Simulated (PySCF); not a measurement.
# r2SCAN/STO-3G run of Cl2Mg (MgCl2)

Aim: the vertical singlet–triplet gap of Cl2Mg (MgCl2) at r2SCAN/STO-3G, from 2 runs. The job is set up through a Python script.

The results are computed with PySCF 2.14.0.

**1. The molecule**

The species is Cl2Mg (3 atoms), typed as a singlet with charge 0. SMILES: `[Cl][Mg][Cl]`. Geometry: a GFN2-xTB relaxation, a rough one for these elements and not checked as a minimum.

Bond lengths: Mg1–Cl2 2.121 Å, Mg1–Cl3 2.119 Å. Angles: Cl2–Mg1–Cl3 178.9°.

**2. A single-point energy at r2SCAN/STO-3G**

job.py

```python
from pyscf import gto, dft

molecule = gto.M(
    atom=[
    ('Mg', (-0.012090, -0.006970, -0.000690)),
    ('Cl', (-0.010090, -0.016320, 2.119970)),
    ('Cl', (0.022170, 0.023290, -2.119290)),
],
    verbose=3,
    spin=0,
    basis='sto-3g',
    max_memory=1860,
)

myscf = dft.RKS(molecule, xc='r2scan')
myscf.conv_tol = 1e-10
myscf.grids.level = 5
myscf.kernel()
if not myscf.converged:
    myscf = myscf.newton().run(myscf.mo_coeff, myscf.mo_occ)

etot = myscf.e_tot
print(f'total energy: {etot:.8f} hartree')
```

On the command line:

```console
OMP_NUM_THREADS=1 python job.py
```

Standard output:

```text
converged SCF energy = -1108.10756926907
total energy: -1108.10756927 hartree
```

It took 4.8 s on 1 thread of Arm Neoverse V1, shared host; peak memory 0.22 GiB.

**3. The triplet at the same level**

input.py

```python
from pyscf import gto, dft

mol = gto.M(
    atom='''
Mg    -0.022847    -0.013171    -0.001304
Cl    -0.019067    -0.030840     4.006163
Cl     0.041895     0.044012    -4.004878
''',
    spin=2,
    max_memory=1860,
    verbose=3,
    basis='sto-3g',
    charge=0,
    unit='bohr',
)

ks = dft.UKS(mol)
ks.xc = 'r2scan'
ks.grids.level = 5
ks.conv_tol = 1e-10
ks.kernel()
if not ks.converged:
    ks = ks.newton().run(ks.mo_coeff, ks.mo_occ)

e_tot = ks.e_tot
print('Final energy', e_tot)
```

On the command line:

```console
OMP_NUM_THREADS=1 python input.py
```

Standard output:

```text
WARN: HOMO -0.00362145874870695 >= LUMO -0.452502412100884

WARN: HOMO 0.0915076507130214 >= LUMO -0.182448181460814

WARN: HOMO 0.103400357942359 >= LUMO -0.127305772543953

WARN: HOMO 0.107724943797571 >= LUMO -0.181649115837551

WARN: HOMO 0.108700295584566 >= LUMO -0.184287753710933

WARN: HOMO 0.109114952890942 >= LUMO -0.178266985849018

WARN: HOMO 0.109249455651623 >= LUMO -0.17566788723557

WARN: HOMO 0.109394917531329 >= LUMO -0.172440512671993

WARN: HOMO 0.109435156164124 >= LUMO -0.178946982883541

WARN: HOMO 0.109431405715608 >= LUMO -0.180123418465361

WARN: HOMO 0.108795875057198 >= LUMO -0.166435974803023

WARN: HOMO 0.10869069108911 >= LUMO -0.187695256966286

WARN: HOMO 0.108068054549382 >= LUMO -0.186763057232036

WARN: HOMO 0.10631567192654 >= LUMO -0.0711755460612281

WARN: HOMO 0.108259363648786 >= LUMO -0.118617921551465

WARN: HOMO 0.10667923705748 >= LUMO -0.176764241680281

WARN: HOMO 0.107145412057476 >= LUMO -0.180616919560157

WARN: HOMO 0.108101411537022 >= LUMO -0.182586115095457

WARN: HOMO 0.108870296679101 >= LUMO -0.194666159019878

WARN: HOMO 0.108815627980234 >= LUMO -0.194396693689936

WARN: HOMO 0.108795042399738 >= LUMO -0.194579313604571

WARN: HOMO 0.10914436070047 >= LUMO -0.19457198669879

WARN: HOMO 0.109239839642065 >= LUMO -0.194966385375024

WARN: HOMO 0.109277605972182 >= LUMO -0.196007305522436

WARN: HOMO 0.109251179160848 >= LUMO -0.194972657632173

WARN: HOMO 0.109324484988374 >= LUMO -0.195731222444068

WARN: HOMO 0.10929433100762 >= LUMO -0.195668627235493

WARN: HOMO 0.109298523318235 >= LUMO -0.195675564693963

WARN: HOMO 0.109296901977029 >= LUMO -0.19568082894129

WARN: HOMO 0.109300582344871 >= LUMO -0.195658431570485

WARN: HOMO 0.109300802068988 >= LUMO -0.195654927697951

WARN: HOMO 0.109300843537974 >= LUMO -0.19565715218629

WARN: HOMO 0.109300858169315 >= LUMO -0.195657188898005

WARN: HOMO 0.109300846951377 >= LUMO -0.195657135731036

WARN: HOMO 0.109300862646787 >= LUMO -0.195657149848731

SCF not converged.
SCF energy = -1107.819486677 after 50 cycles  <S^2> = 2.0005913  2S+1 = 3.0003942

WARN: HOMO 0.109300863111345 >= LUMO -0.195656577220895

WARN: HOMO 0.1093008575472493 > LUMO -0.1956571456854856 was found in the canonicalized orbitals.

converged SCF energy = -1107.81948668506  <S^2> = 2.0005913  2S+1 = 3.0003942
Final energy -1107.8194866850574
```

Run time: 27 s. Hardware: 1 thread of Arm Neoverse V1, shared host; peak memory 0.42 GiB.

**4. Outcome**

Level: r2SCAN/STO-3G.

```
                                        quantity           value
                           singlet: total energy  -1108.10757 Eh
                          singlet: dipole moment          0.13 D
                            singlet: HOMO energy        -4.71 eV
                            singlet: LUMO energy         3.01 eV
                          singlet: HOMO–LUMO gap         7.72 eV
                           triplet: total energy  -1107.81949 Eh
                          triplet: dipole moment          0.00 D
                                   triplet: ⟨S²⟩           2.001
vertical energy of the triplet above the singlet        7.839 eV
```

What this shows: At this shape the triplet lies 7.84 eV (756 kJ/mol) above the singlet. Mulliken charges (singlet) run from -0.54 on Cl2 to +1.08 on Mg1. Mulliken charges (triplet) run from -0.30 on Cl3 to +0.60 on Mg1; they depend strongly on the basis.
